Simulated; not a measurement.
in.yaml

```yaml
crystal:
  periodic: [false, false, false]
  atoms:
    - {symbol: O, position_ang: [0.000000, 0.000000, 0.000000]}
    - {symbol: H, position_ang: [0.000000, 0.000000, 1.006000]}
basis:
  gaussian: {orbitals: aug-cc-pVDZ}
total_charge: -1
correlation: {method: fic_mrcisd_q, electrons: valence, active_space: {window: {electrons: 2, orbitals: 4}}}
accuracy: high
```

```sh
$ dft run in.yaml --threads 1 --pin off --events-out ev --progress --plain --max-ram 2393MiB
```

Task: Roughly how long does this take on 1 thread of Intel Xeon, shared host, and how much host memory?

Result: 2.7 s wall and 0.17 GiB.

```
522 factors; integrals over basis functions are off by at most 3.1e-9 eV
mean field evaluation 1: about -2050.6221 eV, gradient 2.1e1 eV
mean field evaluation 2: about -2050.6224 eV, gradient 2.1e1 eV
mean field evaluation 4: about -2051.5401 eV, gradient 1.4e0 eV
mean field evaluation 8: about -2051.5476 eV, gradient 1.0e-4 eV
mean field -2051.54756285 eV, -75.3929823458 hartree, gradient 3.9e-8 eV, S^2 0.000000; 0 other end points of the search recorded, 0 dependent functions left out
reference -2051.54756285 eV, -75.3929823458 hartree; 5, 5 occupied and 27, 27 virtual orbitals, 522 factors
state -2052.37341604 eV, -75.4233318907 hartree
contracted CI cycle   1: correlation 0.00000000 eV, 0.0000000000 hartree, residual 2.48e1 eV
contracted CI cycle   2: correlation -5.18617100 eV, -0.1905882689 hartree, residual 5.22e0 eV
contracted CI cycle   3: correlation -5.49117718 eV, -0.2017970395 hartree, residual 1.59e0 eV
contracted CI cycle   4: correlation -5.52293306 eV, -0.2029640463 hartree, residual 5.13e-1 eV
contracted CI cycle   5: correlation -5.52641978 eV, -0.2030921810 hartree, residual 1.75e-1 eV
contracted CI cycle   6: correlation -5.52680418 eV, -0.2031063073 hartree, residual 6.41e-2 eV
...
state -2052.37341604 eV, -75.4233318907 hartree; corrected -2058.27628393 eV, -75.6402582845 hartree
state -2052.16436346 eV, -75.4156493503 hartree
...
contracted CI cycle  10: correlation -5.71266404 eV, -0.2099365312 hartree, residual 4.17e-3 eV
contracted CI cycle  11: correlation -5.71266427 eV, -0.2099365399 hartree, residual 1.90e-3 eV
contracted CI cycle  12: correlation -5.71266432 eV, -0.2099365416 hartree, residual 7.91e-4 eV
contracted CI cycle  13: correlation -5.71266433 eV, -0.2099365419 hartree, residual 3.35e-4 eV
contracted CI cycle  14: correlation -5.71266433 eV, -0.2099365420 hartree, residual 1.44e-4 eV
contracted CI cycle  15: correlation -5.71266433 eV, -0.2099365420 hartree, residual 6.09e-5 eV
contracted CI cycle  16: correlation -5.71266433 eV, -0.2099365420 hartree, residual 2.48e-5 eV
contracted CI cycle  17: correlation -5.71266433 eV, -0.2099365420 hartree, residual 1.01e-5 eV
contracted CI cycle  18: correlation -5.71266433 eV, -0.2099365420 hartree, residual 4.08e-6 eV
contracted CI cycle  19: correlation -5.71266433 eV, -0.2099365420 hartree, residual 1.67e-6 eV
state -2052.16436346 eV, -75.4156493503 hartree; corrected -2058.27940142 eV, -75.6403728503 hartree
state -2052.16436346 eV, -75.4156493503 hartree; corrected -2058.27940142 eV, -75.6403728503 hartree
WARN: the results are in doubt because another end's mean lies 0.209 eV lower, and its corrected mean 0.003 eV higher
Total energy: -2058.27940142 eV, -75.6403728503 hartree
In doubt: another end's mean lies 0.209 eV lower, and its corrected mean 0.003 eV higher
```

Natural occupations: 1.9761 0.0201 0.0022 0.0017.
